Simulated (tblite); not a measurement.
Compound: C₅H₁₀N (doublet state).
Z-matrix (Å and degrees, GFN2-xTB geometry), rows numbered from 1:
```
C 
C   1  1.3673
C   2  1.3844  1  123.62
N   3  1.3738  2  126.65  1  -175.83
C   4  1.4393  3  120.30  2    -7.65
C   4  1.4398  3  118.54  2  -159.18
H   1  1.0736  2  121.44  3  -179.10
H   1  1.0755  2  121.25  3     0.71
H   2  1.0815  1  117.52  3   179.19
H   3  1.0798  2  118.86  1     0.54
H   5  1.0979  4  112.39  3   -71.08
H   5  1.0900  4  108.95  3   168.73
H   5  1.0889  4  109.71  3    50.09
H   6  1.0984  4  112.01  3    88.37
H   6  1.0919  4  109.58  3  -151.38
H   6  1.0880  4  109.77  3   -32.15
```

Level: GFN2-xTB in tblite, geometry and Hessian alike; calculated harmonic values, unscaled, isolated species. Against measured fundamentals such values can be off by several per cent, at times by over 20. One conformer, not necessarily the lowest. Open shells enter through the occupations alone, without spin polarisation, and single modes of such species can be off by tens of per cent.

Harmonic wavenumbers (cm⁻¹): 116.8, 126.0, 145.7, 173.3, 227.9, 287.7, 375.2, 441.3, 540.0, 553.6, 685.8, 714.4, 862.8, 956.9, 975.4, 1049.7, 1081.8, 1099.5, 1114.0, 1221.1, 1262.1, 1281.4, 1326.8, 1372.4, 1411.2, 1421.5, 1473.1, 1476.6, 1479.5, 1491.0, 1497.8, 1575.8, 2884.2, 2891.7, 2981.7, 3008.5, 3018.5, 3033.5, 3062.6, 3080.7, 3116.1, 3151.9.

A = 8168, B = 2016, C = 1661 MHz; mass 84.081 u (most abundant isotopes); point group C1, symmetry number 1; spin multiplicity 2.

Question: What is the zero-point energy?

Answer: Half the sum of the wavenumbers: 30024 cm⁻¹ = 85.84 kcal/mol.

Question: What is S at 500 K and 1 bar for an ideal gas of classical rigid rotors and harmonic oscillators?

Answer: Translation 41.80, rotation 28.41, vibration 34.03, spin (R ln 2) 1.38: S = 105.6 cal/(mol K).

Question: And Cp and H(500 K) − H(0)?

Answer: Cp = 44.33 cal/(mol K), of which vibrations give 36.38 (their classical limit is 42 R = 83.5); H(500 K) − H(0) = 13.15 kcal/mol without the zero-point energy, 9.17 from vibrations.

Question: How do the functions run with temperature in this model?

Answer: 
| T (K) | S (cal/(mol K)) | Cp (cal/(mol K)) | H − H(0) (kcal/mol) | G − H(0) (kcal/mol) | ln q(vib) |
| --- | --- | --- | --- | --- | --- |
| 150 | 70.1 | 19.4 | 1.97 | -8.55 | 1.48 |
| 250 | 81.7 | 26.4 | 4.26 | -16.16 | 3.28 |
| 298.15 | 86.6 | 29.9 | 5.61 | -20.22 | 4.17 |
| 400 | 96.5 | 37.5 | 9.05 | -29.55 | 6.04 |
| 600 | 114.2 | 50.2 | 17.88 | -50.65 | 9.73 |
| 900 | 137.2 | 63.1 | 35.03 | -88.47 | 15.09 |

q(vib) and H(0) count from the zero-point level.

Question: Which modes carry the vibrational entropy at 500 K?

Answer: 116.8 cm⁻¹: 4.16; 126.0 cm⁻¹: 4.01; 145.7 cm⁻¹: 3.73; 173.3 cm⁻¹: 3.39; 227.9 cm⁻¹: 2.86; 287.7 cm⁻¹: 2.42 cal/(mol K); the other 36 give 13.45 together.

Question: What must be added to the electronic energy to get the Gibbs energy at 500 K and 1 bar?

Answer: ZPE + [H(500 K) − H(0)] − T·S = 85.84 + 13.15 − 52.80 = 46.19 kcal/mol.

Hindered rotation and anharmonicity are outside this model. Other conformers, if any are populated, would add a mixing term that is left out. The structure is chiral; the term R ln 2 for an equal mix with its mirror image is left out.

Time and hardware: the GFN2-xTB harmonic vibrations run behind this (16 atoms in its input) took 0.38 s (wall time) on one thread of Arm Neoverse V1. The host was shared with other jobs.
